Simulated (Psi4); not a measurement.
**UDSD-PBEP86/cc-pVDZ (density fitting for correlation) run of Si2NH6 (SMILES [SiH2]N[SiH3])**

What is the vertical doublet–quartet gap of Si2NH6 at UDSD-PBEP86/cc-pVDZ (density fitting for correlation)? 

Program for the calculation: Psi4 1.11.

2 further runs of the same task are left out: 2 set aside as unsound or not needed. Runs told in other sessions of the task aren't counted.

## (1) The system as given

The species is Si2NH6 (9 atoms), meant as a doublet with charge 0. As SMILES, `[SiH2]N[SiH3]`. The shape is that of a PBE0-D4/def2-TZVP optimisation. This is one conformer, not always the lowest.

Bond lengths: Si1–N2 1.730 Å, N2–Si3 1.731 Å, Si1–H4 1.491 Å, Si1–H5 1.494 Å, N2–H6 1.011 Å, Si3–H7 1.488 Å, Si3–H8 1.483 Å, Si3–H9 1.488 Å. Some angles: Si1–N2–Si3 128.1°, Si1–N2–H6 115.1°, Si3–N2–H6 116.2°, N2–Si1–H4 107.7°, N2–Si1–H5 108.7°, N2–Si3–H7 111.1°, N2–Si3–H8 107.0°, N2–Si3–H9 112.0°, H4–Si1–H5 110.7°, H7–Si3–H8 109.8°.

## (2) The energy at UDSD-PBEP86/cc-pVDZ (density fitting for correlation)

File input.json:

```json
{
  "schema_name": "qcschema_input",
  "schema_version": 1,
  "molecule": {
    "schema_name": "qcschema_molecule",
    "schema_version": 2,
    "symbols": ["Si", "N", "Si", "H", "H", "H", "H", "H", "H"],
    "geometry": [-2.2693721, 1.74856358, -1.79221626, 0.37208707, 1.18259061, 0.0476211, 1.15594547, -1.55052029, 1.66333693, -3.05474228, -0.70297812, -2.93757926, -1.59285015, 3.61580197, -3.80005026, 1.44393973, 2.71988281, 0.41989714, 3.74657101, -2.4122354, 0.99286211, -0.71469442, -3.5024184, 0.92313121, 1.08016745, -1.18618109, 4.45106091],
    "molecular_charge": 0,
    "molecular_multiplicity": 2,
    "fix_symmetry": "c1",
    "fix_com": true,
    "fix_orientation": true
  },
  "driver": "energy",
  "model": {
    "method": "dsd-pbep86",
    "basis": "cc-pVDZ"
  },
  "keywords": {
    "reference": "uks",
    "puream": true,
    "e_convergence": 1e-09,
    "d_convergence": 1e-08,
    "scf_type": "pk",
    "dft_radial_points": 99,
    "dft_spherical_points": 590,
    "num_frozen_docc": 11,
    "maxiter": 100
  }
}
```

Run with:

```bash
$ psi4 --qcschema input.json -n 1 --memory 2200MB
```

stdout:

```text
[...]
  Running in c1 symmetry.
[...]
  Nuclear repulsion =  147.533691585617134
[...]
  Multiplicity = 2
[...]
  Nalpha       = 21
  Nbeta        = 20
[...]
    Number of basis functions: 80
[...]
   @UKS iter   1:  -636.30363935276853   -5.29649e-01   5.91585e-03 DIIS/ADIIS
[...]
   @UKS iter  12:  -636.41563011963876   -1.37561e-11   9.93571e-09 DIIS
[...]
   @S^2 Observed:                7.539236809E-01
[...]
    Orbital Energies [Eh]
    ---------------------
    Alpha Occupied:
       1A    -67.867248     2A    -67.866318     3A    -15.120202
       4A     -5.852208     5A     -5.851791     6A     -4.045607
       7A     -4.042906     8A     -4.042121     9A     -4.041701
      10A     -4.039852    11A     -4.039000    12A     -1.050481
      13A     -0.682170    14A     -0.658419    15A     -0.552429
      16A     -0.485526    17A     -0.465858    18A     -0.440971
      19A     -0.428128    20A     -0.392294    21A     -0.267052
    Alpha Virtual:
      22A      0.083281    23A      0.124280    24A      0.140061
      25A      0.149833    26A      0.164159    27A      0.174829
[...]
  @UKS Final Energy:  -636.41563011963876
   => Energetics <=
    Nuclear Repulsion Energy =            147.5336915856171345
    One-Electron Energy =               -1173.5521523483939745
    Two-Electron Energy =                 404.0914765432453351
    DFT Exchange-Correlation Energy =     -14.4886459001071284
    Empirical Dispersion Energy =           0.0000000000000000
    VV10 Nonlocal Energy =                  0.0000000000000000
    Total Energy =                       -636.4156301196386494
  UHF NO Occupations:
  HONO-2 :   19  A 1.9996940
  HONO-1 :   20  A 1.9984801
[...]
 Multipole Moments:
 ------------------------------------------------------------------------------------
     Multipole            Electronic (a.u.)      Nuclear  (a.u.)        Total (a.u.)
 ------------------------------------------------------------------------------------
 L = 1.  Multiply by 2.5417464519 to convert [e a0] to [Debye]
 Dipole X            :         12.3066050          -12.0749720            0.2316330
 Dipole Y            :         -9.3190813            9.5826121            0.2635308
 Dipole Z            :          1.5881430           -1.4216411            0.1665020
 Magnitude           :                                                    0.3883622
[...]
```

The result, in JSON:

```text
{
 "driver": "energy",
 "model": {
  "method": "dsd-pbep86",
  "basis": "cc-pVDZ"
 },
 "success": true,
 "return_result": -636.609906942857,
 "properties": {
  "calcinfo_nbasis": 80,
  "calcinfo_nmo": 80,
  "calcinfo_nalpha": 21,
  "calcinfo_nbeta": 20,
  "calcinfo_natom": 9,
  "nuclear_repulsion_energy": 147.53369158561713,
  "return_energy": -636.609906942857,
  "scf_one_electron_energy": -1173.552152348394,
  "scf_two_electron_energy": 404.09147654324534,
  "scf_xc_energy": -14.488645900107128,
  "scf_dipole_moment": [0.23163296937869582, 0.2635307713663195, 0.16650196417849505],
  "scf_total_energy": -636.4156301196388,
  "scf_iterations": 12
 }
}
```

It took 26 s on 1 thread of Intel Xeon Platinum 8488C (Sapphire Rapids), shared host; peak memory 1.5 GiB.

## (3) The quartet, same level

File input.inp:

```
memory 2200 mb

molecule system {
  0 4
  Si    -1.200900     0.925300    -0.948400
  N      0.196900     0.625800     0.025200
  Si     0.611700    -0.820500     0.880200
  H     -1.616500    -0.372000    -1.554500
  H     -0.842900     1.913400    -2.010900
  H      0.764100     1.439300     0.222200
  H      1.982600    -1.276500     0.525400
  H     -0.378200    -1.853400     0.488500
  H      0.571600    -0.627700     2.355400
  symmetry c1
  no_reorient
  no_com
}

set reference uks
set puream true
set e_convergence 1e-09
set d_convergence 1e-08
set scf_type pk
set dft_radial_points 99
set dft_spherical_points 590
set num_frozen_docc 11
set maxiter 100

energy_value, wavefunction = energy('dsd-pbep86/cc-pVDZ', return_wfn=True)
```

Run with:

```bash
$ psi4 -i input.inp -o input.out -n 1
```

input.out:

```text
[...]
  Running in c1 symmetry.
[...]
  Nuclear repulsion =  147.533691464414431
[...]
  Multiplicity = 4
[...]
  Nalpha       = 22
  Nbeta        = 19
[...]
    Number of basis functions: 80
[...]
   @UKS iter   1:  -636.00816185180236   -2.34172e-01   5.85363e-03 DIIS/ADIIS
[...]
   @UKS iter  18:  -636.18296326308837   -3.18323e-12   4.96254e-09 DIIS
[...]
   @S^2 Observed:                3.760292670E+00
[...]
    Orbital Energies [Eh]
    ---------------------
    Alpha Occupied:
       1A    -67.884383     2A    -67.882329     3A    -15.244852
       4A     -5.871913     5A     -5.870236     6A     -4.066346
       7A     -4.062484     8A     -4.061398     9A     -4.059174
      10A     -4.059153    11A     -4.057899    12A     -1.194578
      13A     -0.740241    14A     -0.729253    15A     -0.605579
      16A     -0.603775    17A     -0.541683    18A     -0.456472
      19A     -0.447702    20A     -0.437930    21A     -0.306431
      22A     -0.100395
    Alpha Virtual:
      23A      0.093622    24A      0.099734    25A      0.118736
[...]
  @UKS Final Energy:  -636.18296326308837
   => Energetics <=
    Nuclear Repulsion Energy =            147.5336914644144315
    One-Electron Energy =               -1171.9451563897173401
    Two-Electron Energy =                 402.6988606838438614
    DFT Exchange-Correlation Energy =     -14.4703590216292728
    Empirical Dispersion Energy =           0.0000000000000000
    VV10 Nonlocal Energy =                  0.0000000000000000
    Total Energy =                       -636.1829632630883680
  UHF NO Occupations:
  HONO-2 :   20  A 1.0000000
  HONO-1 :   21  A 1.0000000
[...]
 Multipole Moments:
 ------------------------------------------------------------------------------------
     Multipole            Electronic (a.u.)      Nuclear  (a.u.)        Total (a.u.)
 ------------------------------------------------------------------------------------
 L = 1.  Multiply by 2.5417464519 to convert [e a0] to [Debye]
 Dipole X            :         12.4302955          -12.0749720            0.3553235
 Dipole Y            :         -9.5172645            9.5826122            0.0653477
 Dipole Z            :          1.6348169           -1.4216410            0.2131759
 Magnitude           :                                                    0.4194867
[...]
```

It took 32 s on 1 thread of Intel Xeon Platinum 8488C (Sapphire Rapids), shared host; peak memory 1.5 GiB.

## (4) Summary of results

Level: UDSD-PBEP86/cc-pVDZ (density fitting for correlation), 11 core orbitals frozen.

| quantity | value |
| --- | --- |
| doublet: total energy | -636.60991 Eh |
| doublet: HOMO energy (SCF part's orbitals) (highest over α and β) | -7.27 eV |
| doublet: LUMO energy (SCF part's orbitals) (lowest over α and β) | 0.37 eV |
| doublet: ⟨S²⟩ | 0.754 |
| quartet: total energy | -636.36542 Eh |
| quartet: HOMO energy (SCF part's orbitals) (highest over α and β) | -2.73 eV |
| quartet: ⟨S²⟩ | 3.760 |
| vertical energy of the quartet above the doublet | 6.653 eV |

In words: At this shape the quartet lies 6.65 eV (642 kJ/mol) above the doublet. With no_com the log's rotational constants are taken about the origin, not the centre of mass, so they aren't the molecule's.
